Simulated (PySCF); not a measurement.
# C2H7B (BH2Et) at 3 levels

Wanted: a comparison of 3 runs (CCSD(T)/ANO-RCC-MB, CCSD(T)/ANO-RCC-VDZ, CCSD(T)/ANO-RCC-VDZP) of C2H7B (BH2Et). The job is set up through a Python script.

The calculation is run with PySCF 2.14.0.

### 1 The structure to begin with

C2H7B has 10 atoms, charge 0, and is taken as a singlet. As SMILES, `[H]B([H])CC`. Geometry: relaxed at GFN2-xTB.

Bond lengths: B1–C4 1.575 Å, C4–C5 1.541 Å, B1–H2 1.170 Å, B1–H3 1.169 Å, C4–H6 1.092 Å, C4–H7 1.092 Å, C5–H8 1.088 Å, C5–H9 1.088 Å, C5–H10 1.088 Å. Some angles: B1–C4–C5 108.1°, B1–C4–H6 113.2°, B1–C4–H7 112.6°, C5–C4–H6 107.7°, C5–C4–H7 107.5°, H2–B1–C4 120.0°, H3–B1–C4 120.5°, C4–C5–H8 110.4°, C4–C5–H9 110.6°, C4–C5–H10 110.6°.

### 2 A single-point energy at CCSD(T)/ANO-RCC-MB (sfX2C) (run 1)

File input.py:

```python
from pyscf import gto, cc

mol = gto.M(
    atom='''
B      1.169533     2.202627     1.042373
H      3.378887     2.190646     0.973908
H      0.089894     4.126746     0.915648
C     -0.329474    -0.365454     1.154169
C     -0.631433    -1.358127    -1.567452
H     -2.216233    -0.170567     1.965164
H      0.659647    -1.815819     2.238362
H     -1.659047    -3.139137    -1.570514
H     -1.668874    -0.006784    -2.717823
H      1.207100    -1.664131    -2.433816
''',
    basis='ano-rcc-mb',
    max_memory=1860,
    spin=0,
    unit='bohr',
    verbose=3,
)

myscf = mol.RHF()
myscf = myscf.x2c()
myscf.conv_tol = 1e-10
myscf.kernel()
if not myscf.converged:
    myscf = myscf.newton().run(myscf.mo_coeff, myscf.mo_occ)

mycc = cc.CCSD(myscf, frozen=3)
mycc.kernel()
e_t = mycc.ccsd_t()
etot = mycc.e_tot + e_t
print('Final energy', etot)
```

Command:

```
$ OMP_NUM_THREADS=1 python input.py
```

The log of the run:

```text
converged SCF energy = -104.377269048028
E(CCSD) = -104.5496768805538  E_corr = -0.172407832525757
CCSD(T) correction = -0.00118325143688319
Final energy -104.55086013199067
```

Run time: 2.9 s. Hardware: 1 thread of Arm Neoverse V1, shared host; peak memory 0.14 GiB.

### 3 The energy at CCSD(T)/ANO-RCC-VDZ (sfX2C) (run 2)

File start.xyz:

```xyz
10
C2H7B
B      0.618890     1.165580     0.551600
H      1.788030     1.159240     0.515370
H      0.047570     2.183780     0.484540
C     -0.174350    -0.193390     0.610760
C     -0.334140    -0.718690    -0.829460
H     -1.172780    -0.090260     1.039920
H      0.349070    -0.960890     1.184490
H     -0.877930    -1.661160    -0.831080
H     -0.883130    -0.003590    -1.438210
H      0.638770    -0.880620    -1.287920
```

File run.py:

```python
from pyscf import gto, scf, cc

mol = gto.Mole()
mol.atom = 'start.xyz'
mol.verbose = 4
mol.max_memory = 1860
mol.basis = 'ano-rcc-vdz'
mol.build()

mf = scf.RHF(mol)
mf = mf.sfx2c1e()
mf.conv_tol = 1e-10
mf.kernel()
if not mf.converged:
    mf = mf.newton().run(mf.mo_coeff, mf.mo_occ)

mycc = cc.CCSD(mf, frozen=3)
mycc.kernel()
e_t = mycc.ccsd_t()
energy = mycc.e_tot + e_t
print('E(%s) = %.9f' % ('CCSD(T)', energy))
```

Command:

```
$ OMP_NUM_THREADS=1 python run.py
```

The log of the run:

```text
PySCF version 2.14.0

[... 68 lines left out ...]
converged SCF energy = -104.482495381869
[... 12 lines left out ...]
Init t2, MP2 energy = -104.712672765223  E_corr(MP2) -0.230177383353916
[... 13 lines left out ...]
CCSD converged
[... 2 lines left out ...]
E(CCSD(T)) = -104.757952651
```

Run time: 4.2 s. Hardware: 1 thread of Arm Neoverse V1, shared host; peak memory 0.14 GiB.

### 4 A single-point energy at CCSD(T)/ANO-RCC-VDZP (sfX2C) (run 3)

File input.py:

```python
# BH2Et
from pyscf import gto, cc

system = gto.M(
    atom='''
B      1.169533     2.202627     1.042373
H      3.378887     2.190646     0.973908
H      0.089894     4.126746     0.915648
C     -0.329474    -0.365454     1.154169
C     -0.631433    -1.358127    -1.567452
H     -2.216233    -0.170567     1.965164
H      0.659647    -1.815819     2.238362
H     -1.659047    -3.139137    -1.570514
H     -1.668874    -0.006784    -2.717823
H      1.207100    -1.664131    -2.433816
''',
    max_memory=1860,
    basis='ano-rcc-vdzp',
    unit='bohr',
    verbose=3,
)

mf = system.RHF()
mf = mf.sfx2c1e()
mf.conv_tol = 1e-10
mf.kernel()
if not mf.converged:
    mf = mf.newton().run(mf.mo_coeff, mf.mo_occ)

mycc = cc.CCSD(mf, frozen=3)
mycc.kernel()
e_t = mycc.ccsd_t()
energy = mycc.e_tot + e_t
print('E = %.10f Eh' % energy)
```

Command:

```
$ OMP_NUM_THREADS=1 python input.py
```

The log of the run:

```text
converged SCF energy = -104.542720861175
E(CCSD) = -104.9774637199854  E_corr = -0.4347428588102901
CCSD(T) correction = -0.0123662158481707
E = -104.9898299358 Eh
```

Wall time 31 s (1 thread of Arm Neoverse V1, shared host); peak memory 0.33 GiB.

### 5 Overview of the runs

```
run                         level  energy (Eh)  dipole moment (D) of the reference  HOMO energy (eV)  LUMO energy (eV)  wall time
  1    CCSD(T)/ANO-RCC-MB (sfX2C)  -104.550860                                0.61            -13.57              2.12      2.9 s
  2   CCSD(T)/ANO-RCC-VDZ (sfX2C)  -104.757953                                0.41            -12.22              2.15      4.2 s
  3  CCSD(T)/ANO-RCC-VDZP (sfX2C)  -104.989830                                0.48            -12.12              2.18       31 s
```

### 6 Results

| quantity | value |
| --- | --- |
| run 3: total energy | -104.98983 Eh |
| run 3: dipole moment (Hartree–Fock density) | 0.48 D |
| run 3: HOMO energy (Hartree–Fock orbitals) | -12.12 eV |
| run 3: LUMO energy (Hartree–Fock orbitals) | 2.18 eV |
| run 3: HOMO–LUMO gap (Hartree–Fock orbitals) | 14.30 eV |
| run 3: correlation energy (3 core orbitals frozen) | -447.1 mEh |
| run 3: (T) correction | -12.37 mEh |
| run 3: T1 diagnostic | 0.009 |

In run 1 the basis is minimal, so the values are rough. All runs together took 38 s, the longest 31 s.
